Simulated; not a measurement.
The input, for the program:

```yaml
crystal:
  periodic: [false, false, false]
  atoms:
    - {symbol: Ta, position_ang: [0.000000, 0.000000, 0.000000]}
    - {symbol: N, position_ang: [0.000000, 0.000000, 1.819600]}
basis:
  gaussian: {orbitals: def2-TZVPP}
magnetization: {spin_polarized: false, initial_magnetization: 6}
correlation: {method: fic_mrcisd_q_relaxed, electrons: outside_noble_gas, active_space: {window: {electrons: 10, orbitals: 10}, shells: [{species: "N", l: s, shell: 2}, {species: "N", l: p, shell: 2}, {species: Ta, l: s, shell: 6}, {species: Ta, l: d, shell: 5}]}}
```

```sh
$ dft run in.yaml --threads 2 --pin off --events-out ev --progress --plain --max-ram 24576MiB --backend cuda --devices 0, --max-vram 18GiB
```

Log:

```
1071 factors; integrals over basis functions are off by at most 2.8e-5 eV
mean field evaluation 1: about -3009.8509 eV, gradient 1.2e1 eV
mean field evaluation 2: about -3009.8516 eV, gradient 1.2e1 eV
mean field evaluation 4: about -3010.9535 eV, gradient 2.4e0 eV
mean field evaluation 8: about -3011.0127 eV, gradient 5.6e-2 eV
mean field evaluation 16: about -3011.0388 eV, gradient 5.1e-1 eV
mean field evaluation 32: about -3011.2006 eV, gradient 1.1e-1 eV
mean field evaluation 64: about -3010.7641 eV, gradient 1.2e-5 eV
mean field evaluation 96: about -3011.2848 eV, gradient 2.6e-1 eV
mean field evaluation 128: about -3010.4261 eV, gradient 1.8e0 eV
mean field evaluation 160: about -3010.7385 eV, gradient 1.5e0 eV
mean field evaluation 192: about -3011.1809 eV, gradient 1.9e-6 eV
mean field evaluation 224: about -3011.1809 eV, gradient 4.3e-6 eV
mean field -3011.28499059 eV, -110.6626822820 hartree, gradient 1.9e-6 eV, S^2 12.000000; 22 other end points of the search recorded, 0 dependent functions left out
reference -3011.28499059 eV, -110.6626822820 hartree; 13, 7 occupied and 74, 80 virtual orbitals, 1071 factors
state -3012.14796010 eV, -110.6943958266 hartree
contracted CI cycle   1: correlation 0.00000000 eV, 0.0000000000 hartree, residual 2.29e1 eV
contracted CI cycle   2: correlation -4.74811600 eV, -0.1744900444 hartree, residual 4.54e0 eV
contracted CI cycle   3: correlation -4.94571141 eV, -0.1817515419 hartree, residual 1.57e0 eV
contracted CI cycle   4: correlation -4.97770220 eV, -0.1829271819 hartree, residual 6.91e-1 eV
contracted CI cycle   5: correlation -4.98534428 eV, -0.1832080232 hartree, residual 3.32e-1 eV
contracted CI cycle   6: correlation -4.98727994 eV, -0.1832791572 hartree, residual 1.86e-1 eV
contracted CI cycle   7: correlation -4.98790072 eV, -0.1833019705 hartree, residual 1.10e-1 eV
contracted CI cycle   8: correlation -4.98811730 eV, -0.1833099299 hartree, residual 6.21e-2 eV
contracted CI cycle   9: correlation -4.98818959 eV, -0.1833125861 hartree, residual 3.66e-2 eV
contracted CI cycle  10: correlation -4.98821199 eV, -0.1833134096 hartree, residual 2.17e-2 eV
contracted CI cycle  11: correlation -4.98821900 eV, -0.1833136672 hartree, residual 1.14e-2 eV
contracted CI cycle  12: correlation -4.98822089 eV, -0.1833137366 hartree, residual 5.21e-3 eV
contracted CI cycle  13: correlation -4.98822132 eV, -0.1833137523 hartree, residual 2.84e-3 eV
contracted CI cycle  14: correlation -4.98822146 eV, -0.1833137575 hartree, residual 1.75e-3 eV
contracted CI cycle  15: correlation -4.98822151 eV, -0.1833137594 hartree, residual 9.86e-4 eV
state -3012.14796010 eV, -110.6943958266 hartree; corrected -3017.50832642 eV, -110.8913856555 hartree
Total energy: -3017.50832642 eV, -110.8913856555 hartree
Checks for a lower state left out: starts, orbital_swaps
```

Natural occupations: 1.9920 1.9762 1.0006 1.0000 0.9999 0.9997 0.9996 0.9971 0.0216 0.0133.

Ran on 2 threads of AMD EPYC 7R13 with a shared H100 80 GB, shared host: 19 s wall, 0.88 GiB peak host memory.
